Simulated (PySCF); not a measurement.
**C2HClF2 (SMILES F/C=C(\F)Cl) at 6 levels**

We compute a comparison of 6 runs (HF/STO-3G, SVWN5/STO-3G, B3LYP/6-31G*, wB97X/6-31G*, r2SCAN/6-311+G**) of C2HClF2. 

Program for the calculation: PySCF 2.14.0.

### 1 The system as given

C2HClF2: 6 atoms, total charge 0, spin state singlet. As SMILES, `F/C=C(\F)Cl`. The shape is that of a PBE0-D4/def2-TZVP optimisation.

Bond lengths: F1–C2 1.329 Å, C2–C3 1.324 Å, C3–F4 1.320 Å, C3–Cl5 1.701 Å, C2–H6 1.080 Å. Angles: F1–C2–C3 120.9°, C2–C3–F4 122.6°, C2–C3–Cl5 123.0°, F4–C3–Cl5 114.4°, F1–C2–H6 115.7°, C3–C2–H6 123.4°.

### 2 Energy and forces at HF/STO-3G (run 1)

input.py

```python
# FC=C(F)Cl
from pyscf import gto

molecule = gto.Mole()
molecule.atom = '''
F    0.146600  -1.084800   1.451900
C   -0.051300   0.001600   0.711600
C    0.060900  -0.043500  -0.606500
F    0.370700  -1.149700  -1.255800
Cl  -0.180800   1.313400  -1.603300
H   -0.304100   0.899300   1.256000
'''
molecule.verbose = 3
molecule.basis = 'sto-3g'
molecule.charge = 0
molecule.max_memory = 1860
molecule.build()

hf = molecule.RHF()
hf.conv_tol = 1e-10
hf.kernel()
if not hf.converged:
    hf = hf.newton().run(hf.mo_coeff, hf.mo_occ)

e_final = hf.e_tot
print(f'total energy: {e_final:.8f} hartree')
grad = hf.nuc_grad_method().kernel()
dip = hf.dip_moment()
pop, q = hf.mulliken_pop()
```

Command:

```bash
$ OMP_NUM_THREADS=1 python input.py
```

The log of the run:

```text
converged SCF energy = -725.981076756031
total energy: -725.98107676 hartree
--------------- RHF gradients ---------------
         x                y                z
0 F    -0.0047585741     0.0265253269    -0.0190940596
1 C     0.0027676746    -0.0160871530     0.0132513215
2 C     0.0001364239     0.0156351251    -0.0494426248
3 F    -0.0098276400     0.0350157771     0.0208447278
4 Cl     0.0094041719    -0.0516152555     0.0351902661
5 H     0.0022779437    -0.0094738207    -0.0007496310
----------------------------------------------
Dipole moment(X, Y, Z, Debye): -0.11418,  0.11753,  1.12288
 ** Mulliken pop  **
pop of  0 F 1s            1.99897
pop of  0 F 2s            1.93909
pop of  0 F 2px           1.91144
pop of  0 F 2py           1.51466
pop of  0 F 2pz           1.74856
pop of  1 C 1s            1.99316
pop of  1 C 2s            1.10728
pop of  1 C 2px           1.05762
pop of  1 C 2py           0.87106
pop of  1 C 2pz           0.90180
pop of  2 C 1s            1.99321
pop of  2 C 2s            1.10188
pop of  2 C 2px           1.10117
pop of  2 C 2py           0.75089
pop of  2 C 2pz           0.90487
pop of  3 F 1s            1.99895
pop of  3 F 2s            1.93835
pop of  3 F 2px           1.89122
pop of  3 F 2py           1.47808
pop of  3 F 2pz           1.79436
pop of  4 Cl 1s           1.99997
pop of  4 Cl 2s           1.99878
pop of  4 Cl 3s           1.94935
pop of  4 Cl 2px          1.99921
pop of  4 Cl 2py          1.99229
pop of  4 Cl 2pz          1.99568
pop of  4 Cl 3px          1.94789
pop of  4 Cl 3py          1.49886
pop of  4 Cl 3pz          1.71770
pop of  5 H 1s            0.90366
 ** Mulliken atomic charges  **
charge of    0F =     -0.11272
charge of    1C =      0.06909
charge of    2C =      0.14797
charge of    3F =     -0.10096
charge of    4Cl =     -0.09971
charge of    5H =      0.09634
```

It took 2 s on 1 thread of Intel Xeon at 2.70GHz, shared host; peak memory 0.12 GiB.

### 3 Energy and gradient at SVWN5/STO-3G (run 2)

run.py

```python
from pyscf import gto, dft

system = gto.M(
    atom=[
    ('F', (0.146600, -1.084800, 1.451900)),
    ('C', (-0.051300, 0.001600, 0.711600)),
    ('C', (0.060900, -0.043500, -0.606500)),
    ('F', (0.370700, -1.149700, -1.255800)),
    ('Cl', (-0.180800, 1.313400, -1.603300)),
    ('H', (-0.304100, 0.899300, 1.256000)),
],
    basis='sto-3g',
    max_memory=1860,
    verbose=3,
)

myscf = dft.RKS(system, xc='svwn')
myscf.conv_tol = 1e-10
myscf.grids.level = 5
myscf.kernel()
if not myscf.converged:
    myscf = myscf.newton().run(myscf.mo_coeff, myscf.mo_occ)

e_final = myscf.e_tot
print(f'total energy: {e_final:.8f} hartree')
grad = myscf.nuc_grad_method().kernel()
dip = myscf.dip_moment()
pop, q = myscf.mulliken_pop()
```

Command:

```bash
$ OMP_NUM_THREADS=1 python run.py
```

The log of the run:

```text
converged SCF energy = -724.269556765899
total energy: -724.26955677 hartree
--------------- RKS gradients ---------------
         x                y                z
0 F    -0.0052370453     0.0292118976    -0.0210659473
1 C     0.0046257778    -0.0082369635    -0.0348186773
2 C    -0.0066544693     0.0265234642     0.0055090114
3 F    -0.0097209853     0.0350202315     0.0194098094
4 Cl     0.0111034372    -0.0598165723     0.0381400022
5 H     0.0058767606    -0.0226880038    -0.0071618656
----------------------------------------------
Dipole moment(X, Y, Z, Debye):  0.08663, -0.70724,  1.02937
 ** Mulliken pop  **
pop of  0 F 1s            1.99871
pop of  0 F 2s            1.94535
pop of  0 F 2px           1.82654
pop of  0 F 2py           1.52112
pop of  0 F 2pz           1.73049
pop of  1 C 1s            1.98920
pop of  1 C 2s            1.11360
pop of  1 C 2px           1.15471
pop of  1 C 2py           0.87485
pop of  1 C 2pz           0.91588
pop of  2 C 1s            1.98933
pop of  2 C 2s            1.10096
pop of  2 C 2px           1.18513
pop of  2 C 2py           0.76267
pop of  2 C 2pz           0.91649
pop of  3 F 1s            1.99868
pop of  3 F 2s            1.94492
pop of  3 F 2px           1.81851
pop of  3 F 2py           1.48050
pop of  3 F 2pz           1.75995
pop of  4 Cl 1s           1.99996
pop of  4 Cl 2s           1.99847
pop of  4 Cl 3s           1.96089
pop of  4 Cl 2px          1.99866
pop of  4 Cl 2py          1.99044
pop of  4 Cl 2pz          1.99443
pop of  4 Cl 3px          1.92670
pop of  4 Cl 3py          1.50789
pop of  4 Cl 3pz          1.70996
pop of  5 H 1s            0.88503
 ** Mulliken atomic charges  **
charge of    0F =     -0.02221
charge of    1C =     -0.04824
charge of    2C =      0.04543
charge of    3F =     -0.00255
charge of    4Cl =     -0.08739
charge of    5H =      0.11497
```

Wall time 6 s (1 thread of Intel Xeon at 2.70GHz, shared host); peak memory 0.22 GiB.

Runs 3 to 4 aren't shown in full; the table further down has their settings and results.

### 4 Energy and gradient at B3LYP/6-31G(d) (Cartesian functions) (run 5)

input.py

```python
from pyscf import gto, dft

mol = gto.Mole()
mol.atom = [
    ('F', (0.146600, -1.084800, 1.451900)),
    ('C', (-0.051300, 0.001600, 0.711600)),
    ('C', (0.060900, -0.043500, -0.606500)),
    ('F', (0.370700, -1.149700, -1.255800)),
    ('Cl', (-0.180800, 1.313400, -1.603300)),
    ('H', (-0.304100, 0.899300, 1.256000)),
]
mol.charge = 0
mol.max_memory = 1860
mol.cart = True
mol.basis = '6-31g*'
mol.spin = 0
mol.verbose = 4
mol.build()

mf = dft.RKS(mol, xc='b3lyp')
mf.conv_tol = 1e-10
mf.grids.level = 5
mf.kernel()
if not mf.converged:
    mf = mf.newton().run(mf.mo_coeff, mf.mo_occ)

e_final = mf.e_tot
print('E = %.10f Eh' % e_final)
grad = mf.nuc_grad_method().kernel()
mf.analyze()
```

Command:

```bash
$ OMP_NUM_THREADS=1 python input.py
```

The log of the run:

```text
PySCF version 2.14.0

[... 101 lines left out ...]
MO #1   energy= -101.578262896447  occ= 2
[... 7 lines left out ...]
MO #9   energy= -7.2496510213621   occ= 2
[... 7 lines left out ...]
MO #17  energy= -0.504857712517365 occ= 2
[... 7 lines left out ...]
MO #25  energy= 0.0101229955175537 occ= 0
[... 7 lines left out ...]
MO #33  energy= 0.423407746251169  occ= 0
[... 7 lines left out ...]
MO #41  energy= 0.795606575105182  occ= 0
[... 7 lines left out ...]
MO #49  energy= 1.12958903766731   occ= 0
[... 7 lines left out ...]
MO #57  energy= 1.57971651663578   occ= 0
[... 7 lines left out ...]
MO #65  energy= 1.9560108167587    occ= 0
[... 7 lines left out ...]
MO #73  energy= 2.67169801251375   occ= 0
[... 7 lines left out ...]
MO #81  energy= 5.04431456113246   occ= 0
[... 51 lines left out ...]
pop of  3  F 2py          1.64495
pop of  3  F 2pz          1.83945
pop of  3  F 3px          0.00129
pop of  3  F 3py          0.00181
pop of  3  F 3pz          0.00224
pop of  3  F 3dxx         0.00105
pop of  3  F 3dxy         0.00183
pop of  3  F 3dxz         0.00070
pop of  3  F 3dyy         0.00153
pop of  3  F 3dyz         0.00341
pop of  3  F 3dzz         0.00084
pop of  4 Cl 1s           1.99999
pop of  4 Cl 2s           1.99969
pop of  4 Cl 3s           1.85612
pop of  4 Cl 4s           0.00642
pop of  4 Cl 2px          1.99996
pop of  4 Cl 2py          1.99992
pop of  4 Cl 2pz          1.99994
pop of  4 Cl 3px          1.92222
pop of  4 Cl 3py          1.49017
pop of  4 Cl 3pz          1.69623
pop of  4 Cl 4px          0.00164
pop of  4 Cl 4py          0.00890
pop of  4 Cl 4pz          0.00505
pop of  4 Cl 3dxx         0.00175
pop of  4 Cl 3dxy         0.00218
pop of  4 Cl 3dxz         0.00161
pop of  4 Cl 3dyy         0.00191
pop of  4 Cl 3dyz         0.00659
pop of  4 Cl 3dzz         0.00083
pop of  5  H 1s           0.85460
pop of  5  H 2s           0.01091
 ** Mulliken atomic charges  **
charge of    0F =     -0.23218
charge of    1C =      0.10715
charge of    2C =      0.20941
charge of    3F =     -0.21775
charge of    4Cl =     -0.00112
charge of    5H =      0.13449
Dipole moment(X, Y, Z, Debye): -0.30852,  1.13177,  0.55486
```

Wall time 39 s (1 thread of Intel Xeon at 2.70GHz, shared host); peak memory 0.79 GiB.

### 5 Energy and gradient at r2SCAN/6-311+G(d,p) (run 6)

run.py

```python
# FC=C(F)Cl
from pyscf import gto, dft

mol = gto.M(
    atom='''
F      0.146600    -1.084800     1.451900
C     -0.051300     0.001600     0.711600
C      0.060900    -0.043500    -0.606500
F      0.370700    -1.149700    -1.255800
Cl    -0.180800     1.313400    -1.603300
H     -0.304100     0.899300     1.256000
''',
    verbose=4,
    max_memory=1860,
    charge=0,
    spin=0,
    basis='6-311+g**',
)

mf = dft.RKS(mol)
mf.xc = 'r2scan'
mf.conv_tol = 1e-10
mf.grids.level = 5
mf.kernel()
if not mf.converged:
    mf = mf.newton().run(mf.mo_coeff, mf.mo_occ)

energy = mf.e_tot
print('E(%s) = %.9f' % ('R2SCAN', energy))
grad = mf.nuc_grad_method().kernel()
mf.analyze()
```

Command:

```bash
$ OMP_NUM_THREADS=1 python run.py
```

The log of the run:

```text
PySCF version 2.14.0

[... 106 lines left out ...]
MO #4   energy= -10.1907132010872  occ= 2
[... 11 lines left out ...]
MO #16  energy= -0.530492675581109 occ= 2
[... 11 lines left out ...]
MO #28  energy= 0.0390210848883386 occ= 0
[... 11 lines left out ...]
MO #40  energy= 0.203320372805132  occ= 0
[... 11 lines left out ...]
MO #52  energy= 0.468870208250833  occ= 0
[... 11 lines left out ...]
MO #64  energy= 0.869012243484249  occ= 0
[... 11 lines left out ...]
MO #76  energy= 1.44170942635159   occ= 0
[... 11 lines left out ...]
MO #88  energy= 2.28899132439824   occ= 0
[... 11 lines left out ...]
MO #100 energy= 3.74177260995811   occ= 0
[... 11 lines left out ...]
MO #112 energy= 6.37540352440996   occ= 0
[... 11 lines left out ...]
MO #124 energy= 216.04972926196    occ= 0
[... 94 lines left out ...]
pop of  4 Cl 5s           0.00052
pop of  4 Cl 6s           0.00043
pop of  4 Cl 7s           0.00029
pop of  4 Cl 2px          1.99996
pop of  4 Cl 2py          1.99994
pop of  4 Cl 2pz          1.99995
pop of  4 Cl 3px          1.91126
pop of  4 Cl 3py          1.49554
pop of  4 Cl 3pz          1.68955
pop of  4 Cl 4px          0.00271
pop of  4 Cl 4py          0.00784
pop of  4 Cl 4pz          0.00504
pop of  4 Cl 5px          0.00033
pop of  4 Cl 5py          0.00054
pop of  4 Cl 5pz          0.00044
pop of  4 Cl 6px          0.00032
pop of  4 Cl 6py          0.00025
pop of  4 Cl 6pz          0.00034
pop of  4 Cl 7px          0.00030
pop of  4 Cl 7py          0.00019
pop of  4 Cl 7pz          0.00031
pop of  4 Cl 3dxy         0.00246
pop of  4 Cl 3dyz         0.00557
pop of  4 Cl 3dz^2        0.00140
pop of  4 Cl 3dxz         0.00202
pop of  4 Cl 3dx2-y2      0.00293
pop of  5 H 1s            0.84111
pop of  5 H 2s            0.00854
pop of  5 H 3s            0.00347
pop of  5 H 2px           0.00060
pop of  5 H 2py           0.00084
pop of  5 H 2pz           0.00050
 ** Mulliken atomic charges  **
charge of    0F =     -0.23640
charge of    1C =      0.08916
charge of    2C =      0.21361
charge of    3F =     -0.22035
charge of    4Cl =      0.00905
charge of    5H =      0.14493
Dipole moment(X, Y, Z, Debye): -0.38221,  1.49082,  0.41726
```

Run time: 76 s. Hardware: 1 thread of Intel Xeon at 2.70GHz, shared host; peak memory 1.3 GiB.

### 6 The series

```tsv
run	level	integration grid	Cartesian functions	energy (Eh)	dipole moment (D)	HOMO energy (eV)	LUMO energy (eV)	wall time
1	HF/STO-3G	–	no	-725.981077	1.13	-8.18	7.55	2 s
2	SVWN5/STO-3G	5	no	-724.269557	1.25	-2.80	2.37	6 s
3	B3LYP/6-31G* (spherical functions)	5	no	-736.624997	1.29	-6.89	0.28	26 s
4	wB97X/6-31G* (spherical functions)	5	no	-736.548504	1.36	-9.54	2.78	47 s
5	B3LYP/6-31G* (Cartesian functions)	5	yes	-736.631901	1.30	-6.90	0.28	39 s
6	r2SCAN/6-311+G**	5	no	-736.586826	1.59	-6.54	-0.90	76 s
```

### 7 Summary of results

```
                       quantity          value
            run 6: total energy  -736.58683 Eh
           run 6: dipole moment         1.59 D
             run 6: HOMO energy       -6.54 eV
             run 6: LUMO energy       -0.90 eV
           run 6: HOMO–LUMO gap        5.63 eV
run 6: largest force on an atom     0.498 eV/Å
```

In words: The dipole moment (its size) runs from 1.13 D (HF/STO-3G) to 1.59 D (r2SCAN/6-311+G**). The two ends differ in method and basis. The HOMO–LUMO gap runs from 5.16 eV (SVWN5/STO-3G) to 15.73 eV (HF/STO-3G). Exact exchange widens orbital gaps. Totals of different functionals can't be ranked against each other. In runs 1, 2 the basis is minimal, so the values are rough. All runs together took 3.3 min, the longest 76 s.
